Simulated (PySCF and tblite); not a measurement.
Results of a calculation; reference values are marked as such.
2-methoxyethanol, C3H8O2, numbered as in [CH3:1][O:2][CH2:3][CH2:4][OH:5].

First level. Search: ETKDG and KDG, MMFF94s, GFN2-xTB, 150 starts; geometries at GFN2-xTB. Weights use B3LYP-D3(BJ)/pcSseg-1 (IEF-PCM, acetonitrile) energies plus GFN2-xTB zero-point and thermal terms (modes under about 100 cm⁻¹ blended into free rotors). Symmetry numbers and mirror images are counted. Conformers within 3 kcal/mol (GFN2-xTB free energy) were kept, 10 at most. GIAO shieldings: B3LYP/pcSseg-1 (IEF-PCM, acetonitrile). Shifts are against TMS (¹H), TMS (¹³C) at the same level. (PySCF 2.14, tblite 0.8.)

It gives, at 298.15 K, with 9 conformers (largest weight 72 %): ¹H: 4.06 (H4, 2H), 3.71 (H1, 3H), 3.66 (H3, 2H) ppm. ¹³C: 81.9 (C3), 68.8 (C4), 63.0 (C1) ppm.

Second level: GFN2-xTB geometries, energies LC-wPBE-D3(BJ)/def2-SVPD (IEF-PCM, acetonitrile), shieldings wB97X-D/pcSseg-1 (IEF-PCM, acetonitrile), on up to 4 of the same conformers.

Task: How do the averaged shifts change?

Result: 
```
signal  first  second  change (ppm)
    H1   3.71    3.67         -0.05
    H3   3.66    3.61         -0.05
    H4   4.06    3.98         -0.08
    C1   63.0    62.0          -1.0
    C3   81.9    79.3          -2.6
    C4   68.8    66.6          -2.2
```

The largest weight becomes 76 %.

H on N, O and S are left out: they exchange, and hydrogen bonds move them by several ppm. Shifts are unscaled: against experiment ¹³C can be off by 15 ppm or more and ¹H by 0.8 ppm.


Conformer gaps in pcSseg-1 on xTB geometries can be 2 kcal/mol off for S=O, P=O and other polar bonds.
